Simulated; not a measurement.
# AlHCl₂: two vibrations frozen in, part 2 of 2

A grid of calculations on AlCl2H, SMILES [Cl][AlH][Cl], to see where the energy is lowest and how it rises around there.

RHF/def2-TZVP.

## (7) The map

120 points were computed, 105 more follow by symmetry. Energies in eV, from the relaxed molecule at the same level:

```csv
"normal mode 4 (602 cm⁻¹) (amu½·Å) ↓, normal mode 3 (493 cm⁻¹) (amu½·Å) →",−1.158,−0.992,−0.827,−0.662,−0.496,−0.331,−0.165,0.000,0.165,0.331,0.496,0.662,0.827,0.992,1.158
0.949,2.05,1.71,1.42,1.18,0.99,0.83,0.71,0.62,0.57,0.54,0.54,0.57,0.62,0.68,0.77
0.814,1.69,1.39,1.13,0.92,0.75,0.62,0.52,0.45,0.42,0.41,0.42,0.46,0.52,0.60,0.69
0.678,1.39,1.12,0.89,0.70,0.55,0.44,0.36,0.31,0.29,0.30,0.32,0.37,0.44,0.53,0.63
0.542,1.15,0.90,0.69,0.53,0.40,0.30,0.23,0.20,0.19,0.20,0.24,0.30,0.38,0.47,0.58
0.407,0.97,0.73,0.54,0.39,0.27,0.19,0.14,0.11,0.11,0.13,0.18,0.24,0.33,0.43,0.54
0.271,0.84,0.62,0.44,0.30,0.19,0.11,0.07,0.05,0.06,0.09,0.14,0.21,0.29,0.40,0.51
0.136,0.76,0.55,0.37,0.24,0.14,0.07,0.03,0.01,0.02,0.06,0.11,0.18,0.27,0.38,0.50
0.000,0.73,0.52,0.35,0.22,0.12,0.05,0.01,0.00,0.01,0.05,0.10,0.17,0.27,0.37,0.49
−0.136,0.76,0.55,0.37,0.24,0.14,0.07,0.03,0.01,0.02,0.06,0.11,0.18,0.27,0.38,0.50
−0.271,0.84,0.62,0.44,0.30,0.19,0.11,0.07,0.05,0.06,0.09,0.14,0.21,0.29,0.40,0.51
−0.407,0.97,0.73,0.54,0.39,0.27,0.19,0.14,0.11,0.11,0.13,0.18,0.24,0.33,0.43,0.54
−0.542,1.15,0.90,0.69,0.53,0.40,0.30,0.23,0.20,0.19,0.20,0.24,0.30,0.38,0.47,0.58
−0.678,1.39,1.12,0.89,0.70,0.55,0.44,0.36,0.31,0.29,0.30,0.32,0.37,0.44,0.53,0.63
−0.814,1.69,1.39,1.13,0.92,0.75,0.62,0.52,0.45,0.42,0.41,0.42,0.46,0.52,0.60,0.69
−0.949,2.05,1.71,1.42,1.18,0.99,0.83,0.71,0.62,0.57,0.54,0.54,0.57,0.62,0.68,0.77
```

On the same grid, dipole moment (D):

```
normal mode 4 (602 cm⁻¹) (amu½·Å) ↓, normal mode 3 (493 cm⁻¹) (amu½·Å) →  −1.158  −0.992  −0.827  −0.662  −0.496  −0.331  −0.165  0.000  0.165  0.331  0.496  0.662  0.827  0.992  1.158
                                                                   0.949    1.35    1.36    1.39    1.44    1.51    1.60    1.70   1.82   1.94   2.08   2.22   2.37   2.53   2.69   2.86
                                                                   0.814    1.16    1.17    1.20    1.26    1.34    1.43    1.54   1.67   1.80   1.95   2.10   2.26   2.42   2.59   2.77
                                                                   0.678    0.96    0.97    1.01    1.08    1.16    1.27    1.39   1.53   1.67   1.83   1.99   2.15   2.33   2.50   2.68
                                                                   0.542    0.77    0.78    0.83    0.90    1.00    1.12    1.26   1.40   1.56   1.72   1.89   2.07   2.25   2.43   2.61
                                                                   0.407    0.58    0.59    0.64    0.73    0.85    0.99    1.14   1.30   1.47   1.64   1.82   2.00   2.18   2.37   2.56
                                                                   0.271    0.39    0.40    0.47    0.59    0.73    0.88    1.05   1.22   1.39   1.57   1.76   1.94   2.13   2.32   2.52
                                                                   0.136    0.21    0.22    0.33    0.48    0.64    0.81    0.99   1.17   1.35   1.54   1.72   1.91   2.10   2.30   2.49
                                                                   0.000    0.07    0.09    0.26    0.43    0.61    0.79    0.97   1.15   1.33   1.52   1.71   1.90   2.09   2.29   2.48
                                                                  −0.136    0.21    0.22    0.33    0.48    0.64    0.81    0.99   1.17   1.35   1.54   1.72   1.91   2.10   2.30   2.49
                                                                  −0.271    0.39    0.40    0.47    0.59    0.73    0.88    1.05   1.22   1.39   1.57   1.76   1.94   2.13   2.32   2.52
                                                                  −0.407    0.58    0.59    0.64    0.73    0.85    0.99    1.14   1.30   1.47   1.64   1.82   2.00   2.18   2.37   2.56
                                                                  −0.542    0.77    0.78    0.83    0.90    1.00    1.12    1.26   1.40   1.56   1.72   1.89   2.07   2.25   2.43   2.61
                                                                  −0.678    0.96    0.97    1.01    1.08    1.16    1.27    1.39   1.53   1.67   1.83   1.99   2.15   2.33   2.50   2.68
                                                                  −0.814    1.16    1.17    1.20    1.26    1.34    1.43    1.54   1.67   1.80   1.95   2.10   2.26   2.42   2.59   2.77
                                                                  −0.949    1.35    1.36    1.39    1.44    1.51    1.60    1.70   1.82   1.94   2.08   2.22   2.37   2.53   2.69   2.86
```

The largest force on an atom (eV/Å) at each point:

```tsv
normal mode 4 (602 cm⁻¹) (amu½·Å) ↓, normal mode 3 (493 cm⁻¹) (amu½·Å) →	−1.158	−0.992	−0.827	−0.662	−0.496	−0.331	−0.165	0.000	0.165	0.331	0.496	0.662	0.827	0.992	1.158
0.949	14.5	12.7	11.0	9.6	8.4	7.3	6.4	5.5	4.7	4.1	3.5	3.1	3.0	3.1	3.2
0.814	12.6	11.0	9.5	8.1	7.1	6.1	5.3	4.5	3.9	3.4	3.0	2.7	2.9	3.0	3.1
0.678	10.9	9.4	8.1	6.9	5.9	5.0	4.3	3.7	3.2	2.8	2.5	2.6	2.7	2.9	3.0
0.542	9.4	8.1	6.9	5.8	4.8	4.0	3.4	2.9	2.5	2.2	2.2	2.4	2.6	2.8	2.9
0.407	8.0	6.8	5.7	4.7	3.8	3.0	2.5	2.1	1.9	1.8	2.0	2.2	2.4	2.6	2.8
0.271	6.7	5.7	4.7	3.8	3.0	2.3	1.7	1.4	1.3	1.5	1.8	2.0	2.3	2.5	2.7
0.136	5.6	4.7	3.8	3.0	2.3	1.6	1.0	0.7	0.8	1.2	1.5	1.8	2.1	2.4	2.7
0.000	4.6	3.8	3.0	2.3	1.7	1.1	0.5	0.0	0.5	0.9	1.3	1.7	2.1	2.4	2.7
−0.136	5.6	4.7	3.8	3.0	2.3	1.6	1.0	0.7	0.8	1.2	1.5	1.8	2.1	2.4	2.7
−0.271	6.7	5.7	4.7	3.8	3.0	2.3	1.7	1.4	1.3	1.5	1.8	2.0	2.3	2.5	2.7
−0.407	8.0	6.8	5.7	4.7	3.8	3.0	2.5	2.1	1.9	1.8	2.0	2.2	2.4	2.6	2.8
−0.542	9.4	8.1	6.9	5.8	4.8	4.0	3.4	2.9	2.5	2.2	2.2	2.4	2.6	2.8	2.9
−0.678	10.9	9.4	8.1	6.9	5.9	5.0	4.3	3.7	3.2	2.8	2.5	2.6	2.7	2.9	3.0
−0.814	12.6	11.0	9.5	8.1	7.1	6.1	5.3	4.5	3.9	3.4	3.0	2.7	2.9	3.0	3.1
−0.949	14.5	12.7	11.0	9.6	8.4	7.3	6.4	5.5	4.7	4.1	3.5	3.1	3.0	3.1	3.2
```

## (8) What came out

This closing draws on all 2 parts.

| quantity | value |
| --- | --- |
| lowest point | (0.000 amu½·Å, 0.000 amu½·Å), 0.00 eV |
| highest computed point | (−1.158 amu½·Å, −0.949 amu½·Å), 2.05 eV above the lowest |
| dipole moment (D) | 0.07 at (−1.158 amu½·Å, 0.000 amu½·Å) to 2.86 at (1.158 amu½·Å, −0.949 amu½·Å); 1.15 at the lowest point |
| largest force on an atom (eV/Å) | 0.0 at (0.000 amu½·Å, 0.000 amu½·Å) to 14.5 at (−1.158 amu½·Å, −0.949 amu½·Å); 0.0 at the lowest point |
| time for the whole task | 3.9 min on 1 thread, shared host |

In words: The lowest computed point is at (0.000 amu½·Å, 0.000 amu½·Å), which is the relaxed molecule at the same level itself. The grid shows no well of another kind. The highest computed point, (−1.158 amu½·Å, −0.949 amu½·Å), lies 2.05 eV above the lowest. Round the minimum the two coordinates are nearly uncoupled.

Hardware for the timed run behind this: one thread of Arm Neoverse V2. The machine was shared with other jobs. The program was a development build.
